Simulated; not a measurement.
# PO2 (phosphorus dioxide): UBLYP/STO-3G

Aim: the vertical ionisation energy of PO2 (phosphorus dioxide) at UBLYP/STO-3G, from 2 runs. 

The results are computed with an electronic-structure code.

41 further runs of the same task are left out: 9 that didn't finish, 32 set aside as unsound or not needed.

### 1 Starting point

PO2 has 3 atoms, charge 0, and is taken as a doublet. As SMILES, `[O]P=O`. The coordinates come from a GFN2-xTB relaxation.

Bond lengths: O1–P2 1.464 Å, P2–O3 1.464 Å. Angles: O1–P2–O3 123.4°.

### 2 The energy at UBLYP/STO-3G

Input file in.yaml:

```yaml
crystal:
  periodic: [false, false, false]
  atoms:
    - symbol: O
      position_ang: [0.331710, 1.226310, 0.317670]
    - symbol: P
      position_ang: [-0.403940, 0.077030, -0.212130]
    - symbol: O
      position_ang: [0.072230, -1.303340, -0.105540]
basis:
  gaussian:
    orbitals: STO-3G
accuracy: high
hamiltonian:
  xc: {name: BLYP}
magnetization:
  spin_polarized: true
  initial_magnetization: 1
```

Launch:

```sh
$ dft run in.yaml --threads 1 --pin off --max-ram 2610MiB --events-out events.jsonl --progress --plain --runs-dir runs
```

Standard output:

```text
Warning: RAYON_NUM_THREADS=1 ignored (pool sized by the plan → 1); use --threads N
Functional definition: BLYP
  name "BLYP"
  parameter beta = 0.0042
  parameter a = 0.04918
  parameter b = 0.132
  parameter c = 0.2533
  parameter d = 0.349
  exchange = b88_x(beta = beta)
  correlation = lyp_c(a = a, b = b, c = c, d = d)
336 factors; integrals over basis functions are off by at most 2.4e-8 eV
mean field evaluation 1: about -13208.5741 eV, gradient 3.1e1 eV
mean field evaluation 2: about -13195.6634 eV, gradient 5.0e1 eV
mean field evaluation 4: about -13215.6660 eV, gradient 1.1e0 eV
mean field evaluation 8: about -13215.6608 eV, gradient 9.2e-3 eV
mean field evaluation 16: about -13215.6608 eV, gradient 3.9e-8 eV
mean field -13215.66083244 eV, -485.6665776955 hartree, gradient 3.7e-8 eV, S^2 0.751464; 0 other end points of the search recorded, 0 dependent functions left out
reference -13215.66085720 eV, -485.6665786056 hartree; 16, 15 occupied and 3, 4 virtual orbitals, 336 factors
Total energy: -13215.66085720 eV, -485.6665786056 hartree
```

Wall time 1.2 s (1 thread of Arm Neoverse V2, shared host); peak memory 0.11 GiB.

### 3 The singlet cation, same level

Input file job.yaml:

```yaml
crystal:
  periodic: [false, false, false]
  atoms:
    - symbol: O
      position_ang: [0.331710, 1.226310, 0.317670]
    - symbol: P
      position_ang: [-0.403940, 0.077030, -0.212130]
    - symbol: O
      position_ang: [0.072230, -1.303340, -0.105540]
basis:
  gaussian:
    orbitals: STO-3G
total_charge: 1
hamiltonian:
  xc: {name: BLYP}
accuracy: high
```

Launch:

```sh
$ dft run job.yaml --threads 1 --pin off --max-ram 2610MiB --events-out events.jsonl --progress --plain --runs-dir runs
```

Standard output:

```text
Warning: RAYON_NUM_THREADS=1 ignored (pool sized by the plan → 1); use --threads N
[... 9 set-up lines as earlier in the session ...]
336 factors; integrals over basis functions are off by at most 2.4e-8 eV
mean field evaluation 1: about -13188.0574 eV, gradient 7.3e1 eV
mean field evaluation 2: about -13152.1430 eV, gradient 1.1e2 eV
mean field evaluation 4: about -13208.1194 eV, gradient 8.9e0 eV
mean field evaluation 8: about -13208.3516 eV, gradient 8.0e-2 eV
mean field evaluation 16: about -13208.3344 eV, gradient 2.2e-6 eV
mean field evaluation 32: about -13208.3344 eV, gradient 7.3e-9 eV
mean field -13208.33437491 eV, -485.3973353473 hartree, gradient 5.7e-9 eV, S^2 0.000000; 1 other end points of the search recorded, 0 dependent functions left out
reference -13208.33439932 eV, -485.3973362443 hartree; 15, 15 occupied and 4, 4 virtual orbitals, 336 factors
Total energy: -13208.33439932 eV, -485.3973362443 hartree
```

It took 0.93 s on 1 thread of Arm Neoverse V2, shared host.

### 4 Outcome

At UBLYP/STO-3G:

| quantity | value |
| --- | --- |
| doublet PO2: total energy | -485.66658 Eh |
| doublet PO2: ⟨S²⟩ | 0.751 |
| singlet cation: total energy | -485.39734 Eh |
| vertical ionisation energy (to the singlet cation) | 7.326 eV |

What this shows: Removing an electron at fixed nuclei costs 7.33 eV (169 kcal/mol). Only the singlet of the ionised species was computed; a triplet could lie lower. In a minimal basis such a difference can be off by several eV, whatever the method.
